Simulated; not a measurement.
# Molecular dynamics of BH₃O

Input:

```yaml
crystal:
  periodic: [false, false, false]
  atoms:
    - { symbol: B, position_ang: [-0.016772, -0.022825, 0.002599] }
    - { symbol: O, position_ang: [0.004051, -0.115196, 1.358565] }
    - { symbol: H, position_ang: [-0.884876, -0.177508, 1.748116] }
    - { symbol: H, position_ang: [1.051798, 0.057409, -0.542752] }
    - { symbol: H, position_ang: [-1.063701, -0.02328, -0.599428] }
basis:
  gaussian: { orbitals: def2-TZVP }
hamiltonian:
  xc: pbe
md:
  timestep: 0.5
  n_steps: 150
  ensemble: nvt_langevin
  temperature: 200.0
  initial_velocities: maxwell_boltzmann
  seed: 619551
  friction: 0.05
```

Run as:

```bash
$ dft run input.yaml --threads 1 --pin off --max-ram 2048MiB --backend cpu --events-out ev --progress --plain --runs-dir out
```

It starts from a relaxed structure.

Output, in part (one step line in 2, the closing report, with atoms numbered from 0):

```
md step     0: t =     0.00 fs  T =   160.0 K  F+E_penalty+E_count = -2770.59681131 eV  E_kin = 0.103408 eV  (24 SCF iters)
md step     2: t =     1.00 fs  T =   164.2 K  F+E_penalty+E_count = -2770.58273374 eV  E_kin = 0.106092 eV  (28 SCF iters)
md step     4: t =     2.00 fs  T =   123.7 K  F+E_penalty+E_count = -2770.55686794 eV  E_kin = 0.079917 eV  (29 SCF iters)
md step     6: t =     3.00 fs  T =   107.8 K  F+E_penalty+E_count = -2770.53161179 eV  E_kin = 0.069660 eV  (28 SCF iters)
md step     8: t =     4.00 fs  T =    94.1 K  F+E_penalty+E_count = -2770.52578922 eV  E_kin = 0.060830 eV  (29 SCF iters)
md step    10: t =     5.00 fs  T =   112.2 K  F+E_penalty+E_count = -2770.53153468 eV  E_kin = 0.072505 eV  (28 SCF iters)
md step    12: t =     6.00 fs  T =    99.4 K  F+E_penalty+E_count = -2770.53019208 eV  E_kin = 0.064271 eV  (28 SCF iters)
md step    14: t =     7.00 fs  T =   124.5 K  F+E_penalty+E_count = -2770.52270696 eV  E_kin = 0.080479 eV  (28 SCF iters)
md step    16: t =     8.00 fs  T =    86.1 K  F+E_penalty+E_count = -2770.51893267 eV  E_kin = 0.055646 eV  (29 SCF iters)
md step    18: t =     9.00 fs  T =   116.5 K  F+E_penalty+E_count = -2770.53110109 eV  E_kin = 0.075288 eV  (28 SCF iters)
md step    20: t =    10.00 fs  T =    90.4 K  F+E_penalty+E_count = -2770.54568331 eV  E_kin = 0.058434 eV  (29 SCF iters)
md step    22: t =    11.00 fs  T =    61.4 K  F+E_penalty+E_count = -2770.55334705 eV  E_kin = 0.039669 eV  (29 SCF iters)
md step    24: t =    12.00 fs  T =   123.1 K  F+E_penalty+E_count = -2770.56367890 eV  E_kin = 0.079561 eV  (29 SCF iters)
md step    26: t =    13.00 fs  T =   159.5 K  F+E_penalty+E_count = -2770.57235270 eV  E_kin = 0.103064 eV  (28 SCF iters)
md step    28: t =    14.00 fs  T =   165.7 K  F+E_penalty+E_count = -2770.57857657 eV  E_kin = 0.107080 eV  (27 SCF iters)
md step    30: t =    15.00 fs  T =   190.9 K  F+E_penalty+E_count = -2770.57960903 eV  E_kin = 0.123367 eV  (27 SCF iters)
md step    32: t =    16.00 fs  T =   168.8 K  F+E_penalty+E_count = -2770.57451895 eV  E_kin = 0.109076 eV  (27 SCF iters)
md step    34: t =    17.00 fs  T =   194.4 K  F+E_penalty+E_count = -2770.56973431 eV  E_kin = 0.125653 eV  (28 SCF iters)
md step    36: t =    18.00 fs  T =   141.6 K  F+E_penalty+E_count = -2770.56317500 eV  E_kin = 0.091504 eV  (29 SCF iters)
md step    38: t =    19.00 fs  T =   195.1 K  F+E_penalty+E_count = -2770.55369163 eV  E_kin = 0.126063 eV  (29 SCF iters)
md step    40: t =    20.00 fs  T =   159.1 K  F+E_penalty+E_count = -2770.53957184 eV  E_kin = 0.102835 eV  (28 SCF iters)
md step    42: t =    21.00 fs  T =   158.6 K  F+E_penalty+E_count = -2770.52681896 eV  E_kin = 0.102517 eV  (29 SCF iters)
md step    44: t =    22.00 fs  T =   178.2 K  F+E_penalty+E_count = -2770.53054104 eV  E_kin = 0.115158 eV  (29 SCF iters)
md step    46: t =    23.00 fs  T =   200.1 K  F+E_penalty+E_count = -2770.54357523 eV  E_kin = 0.129329 eV  (29 SCF iters)
md step    48: t =    24.00 fs  T =   175.6 K  F+E_penalty+E_count = -2770.55403481 eV  E_kin = 0.113495 eV  (42 SCF iters)
md step    50: t =    25.00 fs  T =   189.1 K  F+E_penalty+E_count = -2770.56539897 eV  E_kin = 0.122207 eV  (29 SCF iters)
md step    52: t =    26.00 fs  T =   171.7 K  F+E_penalty+E_count = -2770.57633039 eV  E_kin = 0.110985 eV  (28 SCF iters)
md step    54: t =    27.00 fs  T =   210.8 K  F+E_penalty+E_count = -2770.58489299 eV  E_kin = 0.136245 eV  (29 SCF iters)
md step    56: t =    28.00 fs  T =   272.7 K  F+E_penalty+E_count = -2770.58632043 eV  E_kin = 0.176275 eV  (28 SCF iters)
md step    58: t =    29.00 fs  T =   309.4 K  F+E_penalty+E_count = -2770.57411425 eV  E_kin = 0.199996 eV  (28 SCF iters)
md step    60: t =    30.00 fs  T =   204.9 K  F+E_penalty+E_count = -2770.55090191 eV  E_kin = 0.132435 eV  (28 SCF iters)
md step    62: t =    31.00 fs  T =   185.0 K  F+E_penalty+E_count = -2770.52959061 eV  E_kin = 0.119581 eV  (29 SCF iters)
md step    64: t =    32.00 fs  T =   139.6 K  F+E_penalty+E_count = -2770.50945796 eV  E_kin = 0.090227 eV  (29 SCF iters)
md step    66: t =    33.00 fs  T =    94.3 K  F+E_penalty+E_count = -2770.49556261 eV  E_kin = 0.060935 eV  (29 SCF iters)
md step    68: t =    34.00 fs  T =    77.7 K  F+E_penalty+E_count = -2770.49360318 eV  E_kin = 0.050220 eV  (28 SCF iters)
md step    70: t =    35.00 fs  T =   115.2 K  F+E_penalty+E_count = -2770.50196694 eV  E_kin = 0.074473 eV  (29 SCF iters)
md step    72: t =    36.00 fs  T =   188.1 K  F+E_penalty+E_count = -2770.51322529 eV  E_kin = 0.121557 eV  (29 SCF iters)
md step    74: t =    37.00 fs  T =   230.9 K  F+E_penalty+E_count = -2770.51904154 eV  E_kin = 0.149215 eV  (29 SCF iters)
md step    76: t =    38.00 fs  T =   203.3 K  F+E_penalty+E_count = -2770.52200195 eV  E_kin = 0.131415 eV  (29 SCF iters)
md step    78: t =    39.00 fs  T =   223.4 K  F+E_penalty+E_count = -2770.52463469 eV  E_kin = 0.144375 eV  (25 SCF iters)
md step    80: t =    40.00 fs  T =   266.5 K  F+E_penalty+E_count = -2770.53092369 eV  E_kin = 0.172258 eV  (29 SCF iters)
md step    82: t =    41.00 fs  T =   265.3 K  F+E_penalty+E_count = -2770.53428504 eV  E_kin = 0.171468 eV  (29 SCF iters)
md step    84: t =    42.00 fs  T =   238.8 K  F+E_penalty+E_count = -2770.54296172 eV  E_kin = 0.154353 eV  (29 SCF iters)
md step    86: t =    43.00 fs  T =   237.9 K  F+E_penalty+E_count = -2770.55021582 eV  E_kin = 0.153743 eV  (29 SCF iters)
md step    88: t =    44.00 fs  T =   215.7 K  F+E_penalty+E_count = -2770.54548123 eV  E_kin = 0.139397 eV  (29 SCF iters)
md step    90: t =    45.00 fs  T =   155.8 K  F+E_penalty+E_count = -2770.53648789 eV  E_kin = 0.100685 eV  (29 SCF iters)
md step    92: t =    46.00 fs  T =   162.4 K  F+E_penalty+E_count = -2770.53128048 eV  E_kin = 0.104978 eV  (29 SCF iters)
md step    94: t =    47.00 fs  T =   211.8 K  F+E_penalty+E_count = -2770.53514690 eV  E_kin = 0.136896 eV  (29 SCF iters)
md step    96: t =    48.00 fs  T =   187.0 K  F+E_penalty+E_count = -2770.54481150 eV  E_kin = 0.120881 eV  (43 SCF iters)
md step    98: t =    49.00 fs  T =   182.6 K  F+E_penalty+E_count = -2770.55192373 eV  E_kin = 0.118043 eV  (28 SCF iters)
md step   100: t =    50.00 fs  T =   133.6 K  F+E_penalty+E_count = -2770.55189340 eV  E_kin = 0.086332 eV  (28 SCF iters)
md step   102: t =    51.00 fs  T =   109.3 K  F+E_penalty+E_count = -2770.54743943 eV  E_kin = 0.070641 eV  (29 SCF iters)
md step   104: t =    52.00 fs  T =   119.4 K  F+E_penalty+E_count = -2770.54058056 eV  E_kin = 0.077159 eV  (29 SCF iters)
md step   106: t =    53.00 fs  T =   199.0 K  F+E_penalty+E_count = -2770.54613047 eV  E_kin = 0.128622 eV  (27 SCF iters)
md step   108: t =    54.00 fs  T =   196.2 K  F+E_penalty+E_count = -2770.54140879 eV  E_kin = 0.126791 eV  (28 SCF iters)
md step   110: t =    55.00 fs  T =   180.8 K  F+E_penalty+E_count = -2770.52737293 eV  E_kin = 0.116839 eV  (28 SCF iters)
md step   112: t =    56.00 fs  T =   221.9 K  F+E_penalty+E_count = -2770.51690722 eV  E_kin = 0.143405 eV  (28 SCF iters)
md step   114: t =    57.00 fs  T =   235.9 K  F+E_penalty+E_count = -2770.51140809 eV  E_kin = 0.152478 eV  (28 SCF iters)
md step   116: t =    58.00 fs  T =   177.2 K  F+E_penalty+E_count = -2770.50888411 eV  E_kin = 0.114543 eV  (29 SCF iters)
md step   118: t =    59.00 fs  T =   200.3 K  F+E_penalty+E_count = -2770.50672919 eV  E_kin = 0.129443 eV  (29 SCF iters)
md step   120: t =    60.00 fs  T =   244.7 K  F+E_penalty+E_count = -2770.50372599 eV  E_kin = 0.158135 eV  (29 SCF iters)
md step   122: t =    61.00 fs  T =   201.7 K  F+E_penalty+E_count = -2770.49762025 eV  E_kin = 0.130363 eV  (29 SCF iters)
md step   124: t =    62.00 fs  T =   162.0 K  F+E_penalty+E_count = -2770.49160109 eV  E_kin = 0.104711 eV  (29 SCF iters)
md step   126: t =    63.00 fs  T =   204.7 K  F+E_penalty+E_count = -2770.48827389 eV  E_kin = 0.132326 eV  (29 SCF iters)
md step   128: t =    64.00 fs  T =   177.8 K  F+E_penalty+E_count = -2770.48978881 eV  E_kin = 0.114941 eV  (29 SCF iters)
md step   130: t =    65.00 fs  T =   186.7 K  F+E_penalty+E_count = -2770.49469686 eV  E_kin = 0.120692 eV  (29 SCF iters)
md step   132: t =    66.00 fs  T =   225.6 K  F+E_penalty+E_count = -2770.49693626 eV  E_kin = 0.145789 eV  (28 SCF iters)
md step   134: t =    67.00 fs  T =   265.1 K  F+E_penalty+E_count = -2770.50759202 eV  E_kin = 0.171351 eV  (28 SCF iters)
md step   136: t =    68.00 fs  T =   204.1 K  F+E_penalty+E_count = -2770.51975223 eV  E_kin = 0.131925 eV  (29 SCF iters)
md step   138: t =    69.00 fs  T =   165.1 K  F+E_penalty+E_count = -2770.53004513 eV  E_kin = 0.106728 eV  (28 SCF iters)
md step   140: t =    70.00 fs  T =   118.1 K  F+E_penalty+E_count = -2770.53254044 eV  E_kin = 0.076335 eV  (28 SCF iters)
md step   142: t =    71.00 fs  T =   133.0 K  F+E_penalty+E_count = -2770.52980337 eV  E_kin = 0.085939 eV  (29 SCF iters)
md step   144: t =    72.00 fs  T =   164.5 K  F+E_penalty+E_count = -2770.52757848 eV  E_kin = 0.106289 eV  (28 SCF iters)
md step   146: t =    73.00 fs  T =   218.5 K  F+E_penalty+E_count = -2770.52940687 eV  E_kin = 0.141204 eV  (28 SCF iters)
md step   148: t =    74.00 fs  T =   217.9 K  F+E_penalty+E_count = -2770.53434994 eV  E_kin = 0.140861 eV  (28 SCF iters)
md step   150: t =    75.00 fs  T =   212.5 K  F+E_penalty+E_count = -2770.53395190 eV  E_kin = 0.137351 eV  (43 SCF iters)
Total energy: -2770.53398562 eV, -101.8152460361 hartree
Atom 0 at     0.166684    -0.285869    -0.010102 Å, force    -0.004112     1.051320     0.460430 eV/Å
Atom 1 at     0.160735    -0.045448     1.347363 Å, force    -0.154786    -0.440867    -0.494488 eV/Å
Atom 2 at    -0.706710    -0.255302     1.759844 Å, force     0.437410     0.109954    -0.250459 eV/Å
Atom 3 at     1.145083     0.019032    -0.661214 Å, force     0.010288    -0.290540     0.393500 eV/Å
Atom 4 at    -0.850374    -0.563680    -0.564666 Å, force    -0.288799    -0.429868    -0.108983 eV/Å
Dipole moment:    -0.290015    -0.102031     0.128522 e Å
```

All steps were run. A run of 0.075 ps of so small a system gives no equilibrium averages.

The same pairs are bonded in the first frame and the last. Pairs count as bonded within 1.25 times the sum of covalent radii (0.12 Å more for H–H).

Last frame:

```xyz
5
Properties=species:S:1:pos:R:3
B 0.167 -0.286 -0.010
O 0.161 -0.045 1.347
H -0.707 -0.255 1.760
H 1.145 0.019 -0.661
H -0.850 -0.564 -0.565
```

Time of the run: 2.4 min on 1 thread of Arm Neoverse V1, with other jobs on the host, peak memory 0.099 GiB.
